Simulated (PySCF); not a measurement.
# C3H6Cl2 (1,3-dichloropropane) at 6 levels

Aim: a comparison of 6 runs (B3LYP/6-31G*, PBE/6-31G*, PBE0/6-31G*, TPSS/6-31G*, wB97X/6-31G*, CCSD(T)/6-31G*) of C3H6Cl2 (1,3-dichloropropane). The job is set up through a Python script.

The calculation is run with PySCF 2.14.0.

### 1 The molecule

C3H6Cl2: 11 atoms, total charge 0, spin state singlet. SMILES: `ClCCCCl`. Geometry: relaxed at GFN2-xTB. This is one conformer, not always the lowest.

Bond lengths: Cl1–C2 1.784 Å, C2–C3 1.521 Å, C3–C4 1.520 Å, C4–Cl5 1.788 Å, C2–H6 1.090 Å, C2–H7 1.090 Å, C3–H8 1.092 Å, C3–H9 1.091 Å, C4–H10 1.089 Å, C4–H11 1.090 Å. Some angles: Cl1–C2–C3 110.1°, C2–C3–C4 111.6°, C3–C4–Cl5 111.1°, Cl1–C2–H6 107.0°, Cl1–C2–H7 107.1°, C3–C2–H6 111.4°, C3–C2–H7 111.2°, C2–C3–H8 109.5°, C2–C3–H9 109.4°, C4–C3–H8 108.3°.

### 2 The energy at B3LYP/6-31G(d) (spherical functions) (run 1)

Input file start.xyz:

```xyz
11

Cl     1.393210     2.387080    -0.287640
C      0.391970     1.091720     0.420570
C      0.284850    -0.075300    -0.549370
C     -0.532860    -1.216130     0.034960
Cl    -2.229090    -0.718400     0.304880
H      0.872320     0.791950     1.352320
H     -0.587060     1.521630     0.630000
H      1.284170    -0.452550    -0.778510
H     -0.171520     0.266570    -1.479930
H     -0.563230    -2.063200    -0.649130
H     -0.142760    -1.533370     1.001860
```

Input file input.py:

```python
from pyscf import gto, dft

mol = gto.M(
    atom='start.xyz',
    verbose=3,
    charge=0,
    spin=0,
    basis='6-31g*',
    max_memory=1860,
)

mf = dft.RKS(mol, xc='b3lyp')
mf.grids.level = 5
mf.conv_tol = 1e-10
mf.kernel()
if not mf.converged:
    mf = mf.newton().run(mf.mo_coeff, mf.mo_occ)

e_final = mf.e_tot
print('E(%s) = %.9f' % ('B3LYP', e_final))
```

The run is started by

```bash
$ OMP_NUM_THREADS=1 python input.py
```

Log:

```text
converged SCF energy = -1038.32359264354
E(B3LYP) = -1038.323592644
```

It took 45 s on 1 thread of Intel Xeon at 2.70GHz, shared host; peak memory 0.47 GiB.

### 3 The energy at PBE/6-31G(d) (spherical functions) (run 2)

Input file calc.py:

```python
from pyscf import gto, dft

mol = gto.Mole()
mol.atom = '''
Cl     1.393210     2.387080    -0.287640
C      0.391970     1.091720     0.420570
C      0.284850    -0.075300    -0.549370
C     -0.532860    -1.216130     0.034960
Cl    -2.229090    -0.718400     0.304880
H      0.872320     0.791950     1.352320
H     -0.587060     1.521630     0.630000
H      1.284170    -0.452550    -0.778510
H     -0.171520     0.266570    -1.479930
H     -0.563230    -2.063200    -0.649130
H     -0.142760    -1.533370     1.001860
'''
mol.max_memory = 1860
mol.basis = '6-31g*'
mol.spin = 0
mol.verbose = 3
mol.build()

myscf = dft.RKS(mol, xc='pbe')
myscf.conv_tol = 1e-10
myscf.grids.level = 5
myscf.kernel()
if not myscf.converged:
    myscf = myscf.newton().run(myscf.mo_coeff, myscf.mo_occ)

e_tot = myscf.e_tot
print(f'total energy: {e_tot:.8f} hartree')
```

The run is started by

```bash
$ OMP_NUM_THREADS=1 python calc.py
```

Log:

```text
converged SCF energy = -1037.74663366802
total energy: -1037.74663367 hartree
```

Wall time 42 s (1 thread of Intel Xeon at 2.70GHz, shared host); peak memory 0.47 GiB.

### 4 A single-point energy at PBE0/6-31G(d) (spherical functions) (run 3)

Input file input.py:

```python
from pyscf import gto, dft

system = gto.M(
    atom='''
Cl     1.393210     2.387080    -0.287640
C      0.391970     1.091720     0.420570
C      0.284850    -0.075300    -0.549370
C     -0.532860    -1.216130     0.034960
Cl    -2.229090    -0.718400     0.304880
H      0.872320     0.791950     1.352320
H     -0.587060     1.521630     0.630000
H      1.284170    -0.452550    -0.778510
H     -0.171520     0.266570    -1.479930
H     -0.563230    -2.063200    -0.649130
H     -0.142760    -1.533370     1.001860
''',
    max_memory=1860,
    verbose=3,
    basis='6-31g*',
    charge=0,
)

mf = dft.RKS(system, xc='pbe0')
mf.grids.level = 5
mf.conv_tol = 1e-10
mf.kernel()
if not mf.converged:
    mf = mf.newton().run(mf.mo_coeff, mf.mo_occ)

e_tot = mf.e_tot
print(f'total energy: {e_tot:.8f} hartree')
```

The run is started by

```bash
$ OMP_NUM_THREADS=1 python input.py
```

Log:

```text
converged SCF energy = -1037.84988651362
total energy: -1037.84988651 hartree
```

Wall time 35 s (1 thread of Intel Xeon at 2.70GHz, shared host); peak memory 0.47 GiB.

Runs 4 to 5 aren't shown in full; the table further down has their settings and results.

### 5 A single-point energy at CCSD(T)/6-31G(d) (spherical functions) (run 6)

Input file run.py:

```python
from pyscf import gto, cc

mol = gto.M(
    atom='''
Cl     1.393210     2.387080    -0.287640
C      0.391970     1.091720     0.420570
C      0.284850    -0.075300    -0.549370
C     -0.532860    -1.216130     0.034960
Cl    -2.229090    -0.718400     0.304880
H      0.872320     0.791950     1.352320
H     -0.587060     1.521630     0.630000
H      1.284170    -0.452550    -0.778510
H     -0.171520     0.266570    -1.479930
H     -0.563230    -2.063200    -0.649130
H     -0.142760    -1.533370     1.001860
''',
    max_memory=1860,
    charge=0,
    basis='6-31g*',
    verbose=4,
)

mf = mol.RHF()
mf.conv_tol = 1e-10
mf.kernel()
if not mf.converged:
    mf = mf.newton().run(mf.mo_coeff, mf.mo_occ)

mycc = cc.CCSD(mf, frozen=13)
mycc.kernel()
e_t = mycc.ccsd_t()
e_tot = mycc.e_tot + e_t
print(f'total energy: {e_tot:.8f} hartree')
```

The run is started by

```bash
$ OMP_NUM_THREADS=1 python run.py
```

Log:

```text
PySCF version 2.14.0

[... 65 lines left out ...]
converged SCF energy = -1036.06190846548
[... 12 lines left out ...]
Init t2, MP2 energy = -1036.70676712222  E_corr(MP2) -0.644858656737551
[... 11 lines left out ...]
CCSD converged
[... 2 lines left out ...]
total energy: -1036.78551284 hartree
```

Run time: 40 s. Hardware: 1 thread of Intel Xeon at 2.70GHz, shared host; peak memory 0.48 GiB.

### 6 The series

| run | level | integration grid | frozen core orbitals | energy (Eh) | dipole moment (D) of the reference | HOMO energy (eV) | LUMO energy (eV) | wall time |
| --- | --- | --- | --- | --- | --- | --- | --- | --- |
| 1 | B3LYP/6-31G* (spherical functions) | 5 | – | -1038.323593 | 2.18 | -7.92 | 0.65 | 45 s |
| 2 | PBE/6-31G* (spherical functions) | 5 | – | -1037.746634 | 2.14 | -6.77 | -0.21 | 42 s |
| 3 | PBE0/6-31G* (spherical functions) | 5 | – | -1037.849887 | 2.22 | -8.24 | 0.89 | 35 s |
| 4 | TPSS/6-31G* (spherical functions) | 5 | – | -1038.357356 | 2.20 | -6.92 | -0.01 | 65 s |
| 5 | wB97X/6-31G* (spherical functions) | 5 | – | -1038.262929 | 2.25 | -10.69 | 3.19 | 49 s |
| 6 | CCSD(T)/6-31G* (spherical functions) | – | 13 | -1036.785513 | 2.40 | -11.61 | 4.91 | 40 s |

### 7 What came out

| quantity | value |
| --- | --- |
| run 6: total energy | -1036.78551 Eh |
| run 6: dipole moment (Hartree–Fock density) | 2.40 D |
| run 6: HOMO energy (Hartree–Fock orbitals) | -11.61 eV |
| run 6: LUMO energy (Hartree–Fock orbitals) | 4.91 eV |
| run 6: HOMO–LUMO gap (Hartree–Fock orbitals) | 16.52 eV |
| run 6: correlation energy (13 core orbitals frozen) | -723.6 mEh |
| run 6: (T) correction | -19.73 mEh |
| run 6: T1 diagnostic | 0.008 |

What this shows: Over runs 1, 2, 3, 4, 5 the dipole moment (its size) runs from 2.14 D (PBE/6-31G*) to 2.25 D (wB97X/6-31G*). Over runs 1, 2, 3, 4, 5 the HOMO–LUMO gap runs from 6.56 eV (PBE/6-31G*) to 13.89 eV (wB97X/6-31G*). Totals of different functionals can't be ranked against each other. All runs together took 4.6 min, the longest 65 s.
